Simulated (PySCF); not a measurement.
Isomers of C4H8O2, one GFN2-xTB conformer each. Single-point energies are computed at PBE0/pcSseg-1 (PySCF, gas phase, no added dispersion term), electronic only.

```csv
SMILES,GFN2-xTB relative energy (kcal/mol)
CC1OCCO1,8.7
CCOCC=O,32.6
CC(C)C(=O)O,0.0
CCC(=O)OC,3.9
COCC(C)=O,25.0
C1COCOC1,8.3
CCCC(=O)O,0.7
OC[C@@H]1CCO1,29.6
C1COCCO1,13.7
```

Conformers: `[CH3:1][CH:2]1[O:3][CH2:4][CH2:5][O:6]1` with C1–C2–O3–C4 104°, C2–O3–C4–C5 30°, O3–C4–C5–O6 -33°, C4–C5–O6–C2 23°; `[CH3:1][CH2:2][O:3][CH2:4][CH:5]=[O:6]` with C1–C2–O3–C4 178°, C2–O3–C4–C5 -75°, O3–C4–C5–O6 162°; `[CH3:1][CH:2]([CH3:3])[C:4](=[O:5])[OH:6]` with C1–C2–C4–O5 34°, C2–C4–O6–H -178°; `[CH3:1][CH2:2][C:3](=[O:4])[O:5][CH3:6]` with C1–C2–C3–O4 0°, C2–C3–O5–C6 180°; `[CH3:1][O:2][CH2:3][C:4]([CH3:5])=[O:6]` with C1–O2–C3–C4 179°, O2–C3–C4–C5 9°; `[CH2:1]1[CH2:2][O:3][CH2:4][O:5][CH2:6]1` with C6–C1–C2–O3 53°, C1–C2–O3–C4 -57°, C2–O3–C4–O5 60°, O3–C4–O5–C6 -60°; `[CH3:1][CH2:2][CH2:3][C:4](=[O:5])[OH:6]` with C1–C2–C3–C4 180°, C2–C3–C4–O5 0°, C3–C4–O6–H 180°; `[OH:1][CH2:2][C@@H:3]1[CH2:4][CH2:5][O:6]1` with H–O1–C2–C3 49°, O1–C2–C3–C4 53°; `[CH2:1]1[CH2:2][O:3][CH2:4][CH2:5][O:6]1` with O6–C1–C2–O3 -57°, C1–C2–O3–C4 57°, C2–O3–C4–C5 -57°, O3–C4–C5–O6 57°.

Problem. What does PBE0/pcSseg-1 give for the same structures?

Solution. 
| SMILES | PBE0/pcSseg-1 E (Eh) | PBE0/pcSseg-1 (kcal/mol) | GFN2-xTB (kcal/mol) | point group |
| --- | --- | --- | --- | --- |
| CCCC(=O)O | -307.33462 | 0.0 | 0.7 | Cs |
| CC(C)C(=O)O | -307.33454 | 0.1 | 0.0 | C1 |
| CCC(=O)OC | -307.32065 | 8.8 | 3.9 | Cs |
| CC1OCCO1 | -307.28647 | 30.2 | 8.7 | C1 |
| C1COCOC1 | -307.28638 | 30.3 | 8.3 | Cs |
| COCC(C)=O | -307.28258 | 32.7 | 25.0 | near Cs |
| C1COCCO1 | -307.27672 | 36.3 | 13.7 | C2h |
| CCOCC=O | -307.27366 | 38.3 | 32.6 | C1 |
| OC[C@@H]1CCO1 | -307.26166 | 45.8 | 29.6 | C1 |

GFN2-xTB puts CC(C)C(=O)O lowest instead; measured from each level's own lowest isomer, the values differ by up to 22.6 kcal/mol (C1COCCO1: 13.7 against 36.3). As drawn, the lowest has a C=O bond and a C(=O)–O unit, which the highest lacks; the highest has a four-membered ring, which the lowest lacks. Neighbours under 2.5 kcal/mol apart (CCCC(=O)O and CC(C)C(=O)O; CC1OCCO1 and C1COCOC1; C1COCOC1 and COCC(C)=O; C1COCCO1 and CCOCC=O) can change places with a better method, another conformer or zero-point energy.

Problem. Which frontier levels, dipoles and rotational constants go with these structures?

Solution. 
```
       SMILES  HOMO (eV, PBE0/pcSseg-1)  LUMO (eV)  dipole (D)      A, B, C (MHz)
    CCCC(=O)O                     -8.06       0.40        1.56   9117, 1851, 1584
  CC(C)C(=O)O                     -7.97       0.37        1.66   5038, 2900, 2386
    CCC(=O)OC                     -7.97       0.48        1.75   9591, 2163, 1825
     CC1OCCO1                     -7.24       1.50        1.20   6397, 3601, 2746
     C1COCOC1                     -7.65       1.56        2.07   5027, 4853, 2775
    COCC(C)=O                     -7.27      -0.35        3.06   8225, 2064, 1705
     C1COCCO1                     -6.86       1.73        0.00   5150, 4676, 2756
      CCOCC=O                     -7.28      -0.91        2.20  11073, 1595, 1498
OC[C@@H]1CCO1                     -7.37       1.47        1.83   6620, 2853, 2775
```

Problem. As an exercise, what shares would exp(−E/RT) give at 500 K from these electronic energies alone (no entropy, no degeneracies)?

Solution. RT = 0.994 kcal/mol: CCCC(=O)O 51.3 %, CC(C)C(=O)O 48.7 %, CCC(=O)OC under 0.1 %, CC1OCCO1 under 0.1 %, C1COCOC1 under 0.1 %, COCC(C)=O under 0.1 %, C1COCCO1 under 0.1 %, CCOCC=O under 0.1 %, OC[C@@H]1CCO1 under 0.1 %.

Timing: 9 timed runs behind this (PBE0/pcSseg-1 NMR shielding; inputs of 14 atoms) needed 8.8 to 29 s of wall time each (median 13 s), on one thread of various Arm Neoverse and Intel Xeon processors (where recorded). Some hosts were shared with other jobs, which can slow a run.
